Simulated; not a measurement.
Spin states of ethylene, started from a rough parent molecule geometry. Each multiplicity (1, 3) was relaxed separately from this start (or a copy with other small noise):

```xyz
6

C     -0.6541    -0.0434     0.0307
C      0.6678     0.0336    -0.0358
H     -1.2566     0.8375     0.1090
H     -1.2009    -0.9851    -0.1435
H      1.3035    -0.8179    -0.1443
H      1.1403     0.9751     0.1838
```

Charge 0. Energies are electronic, without zero-point terms. Runs at multiplicity 5 are not shown (unconverged, doubtful or too high), so this orders the listed states alone. The multiplicity alone is fixed; the spatial state is the one that the search reached.

Task: Give the order of the spin states from CAM-B3LYP/def2-TZVP (unrestricted).

Result: Singlet < triplet. The singlet lies lowest; the triplet follows 63.8 kcal/mol above it.

| state | ΔE (kcal/mol) | <S²> | point group | bonding | Hessian |
|---|---|---|---|---|---|
| singlet | 0.0 | 0.00 | D2h | same bonds | minimum |
| triplet | 63.8 | 2.00 | D2d | same bonds | minimum |

- singlet: Bond lengths (Å): C1–C2 1.319, C1–H3 1.083, C1–H4 1.083, C2–H5 1.083, C2–H6 1.083; angles (°): C2–C1–H3 121.7, C2–C1–H4 121.7, H3–C1–H4 116.6, C1–C2–H5 121.7, C1–C2–H6 121.7, H5–C2–H6 116.6.
- triplet: Distances (Å): C1–C2 1.442, C1–H3 1.085, C1–H4 1.085, C2–H5 1.085, C2–H6 1.085; angles (°): C2–C1–H3 121.7, C2–C1–H4 121.7, H3–C1–H4 116.7, C1–C2–H5 121.7, C1–C2–H6 121.7, H5–C2–H6 116.7.
